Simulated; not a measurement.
Rutile PbO2 was calculated with revPBE (plane waves, PAW).

Numerical settings: plane-wave cutoff 520 eV, 12×12×16 k mesh (along the axes of the cell as run), Fermi–Dirac smearing 0.05 eV, scalar-relativistic PAW data made under PBE.

Cell (relaxed at this level):

```
CELL_PARAMETERS angstrom
      5.13730     0.00000     0.00000
      0.00000     5.13730     0.00000
      0.00000     0.00000     3.45047
ATOMIC_POSITIONS crystal
  Pb 0.00000 0.00000 0.00000
  Pb 0.50000 0.50000 0.50000
  O  0.30842 0.30842 0.00000
  O  0.80842 0.19158 0.50000
  O  0.19158 0.80842 0.50000
  O  0.69158 0.69158 0.00000
```

Question: What does this level give for the bulk modulus and its pressure derivative B′?

Answer: 
- bulk modulus = 94.6 GPa
- pressure derivative B′ of the bulk modulus = 6.6

Note: the bulk modulus comes from volumes at which shape and atoms were relaxed.

Spin–orbit coupling is not included. The smallest gap on the k points sampled is 0.01 eV, too small to tell a semiconductor from a semimetal, as bands can cross between these points.

Computed values are for the static lattice.

Computing time: around 40 core-minutes (rough).

The program is an electronic-structure code.
